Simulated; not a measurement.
# C3H2O: the cost of one run

Computed with an electronic-structure code (the levels named in each step, unless a step's input says otherwise).

## (1) The structure to begin with

Bond lengths: C1–C2 1.194 Å, C3–O4 1.128 Å, C1–H5 1.050 Å, C2–H6 1.051 Å. Angles: C1–C2–H6 179.6°, C2–C1–H5 179.6°.

Coordinates:

```xyz
6

C    -0.7795    2.0963   -0.1937
C    -0.8118    1.0423   -0.7540
C     0.4767   -1.5609   -0.1387
O     0.9369   -1.3821    0.8754
H    -0.7556    3.0260    0.2939
H    -0.8340    0.1124   -1.2434
```

## (2) A rough first relaxation, PBE-D4/def2-SVP

Contents of input.yaml:

```yaml
crystal:
  periodic: [false, false, false]
  atoms:
    - { symbol: C, position_ang: [-0.77951, 2.09631, -0.19369] }
    - { symbol: C, position_ang: [-0.81185, 1.04232, -0.75404] }
    - { symbol: C, position_ang: [0.47674, -1.56091, -0.13873] }
    - { symbol: O, position_ang: [0.93688, -1.3821, 0.87543] }
    - { symbol: H, position_ang: [-0.75557, 3.02599, 0.29385] }
    - { symbol: H, position_ang: [-0.83397, 0.11235, -1.2434] }
basis:
  gaussian: { orbitals: def2-SVP }
hamiltonian:
  xc: pbe
  dispersion: d4
relax:
  f_tol: 0.03
  max_steps: 200
```

Command:

```
> dft run input.yaml --threads 4 --pin off --max-ram 10240MiB --backend cpu --events-out ev --progress --plain --runs-dir out
```

What time and memory should one allow on 4 threads of Intel Xeon at 2.70GHz, shared host?

About 7.2 s, with a peak of 0.13 GiB.
